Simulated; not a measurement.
```yaml
crystal:
  periodic: [false, false, false]
  atoms:
    - {symbol: C, position_ang: [-0.913646, -0.708610, 1.492139]}
    - {symbol: C, position_ang: [-0.056012, -0.186446, 0.400839]}
    - {symbol: N, position_ang: [1.253502, -0.151208, 0.402010]}
    - {symbol: C, position_ang: [1.616803, 0.407793, -0.793458]}
    - {symbol: C, position_ang: [0.513084, 0.716186, -1.530996]}
    - {symbol: N, position_ang: [-0.549601, 0.330714, -0.755059]}
    - {symbol: H, position_ang: [-0.270618, -1.078619, 2.288442]}
    - {symbol: H, position_ang: [-1.549709, -1.530354, 1.150957]}
    - {symbol: H, position_ang: [-1.562631, 0.068834, 1.905480]}
    - {symbol: D, position_ang: [2.652526, 0.556642, -1.056411]}
    - {symbol: H, position_ang: [0.386588, 1.159115, -2.504740]}
    - {symbol: H, position_ang: [-1.520295, 0.415954, -0.999183]}
basis:
  gaussian: {orbitals: def2-TZVPD}
hamiltonian: {xc: {name: LC-wPBE}}
```

```sh
$ dft run in.yaml --threads 4 --pin off --events-out ev --progress --plain --max-ram 10444MiB
```

Output, abridged:

```
Error: YAML parse error: error: line 13 column 16: `D` is not an element symbol (H … Og, case-exact)
11 |     - {symbol: H, position_ang: [-1.549709, -1.530354, 1.150957]}
12 |     - {symbol: H, position_ang: [-1.562631, 0.068834, 1.905480]}
13 |     - {symbol: D, position_ang: [2.652526, 0.556642, -1.056411]}
14 |     - {symbol: H, position_ang: [0.386588, 1.159115, -2.504740]}
15 |     - {symbol: H, position_ang: [-1.520295, 0.415954, -0.999183]}
```

(1) What is wrong with this run?

## Answers

(1) An element symbol is wrong. The program refused the input.
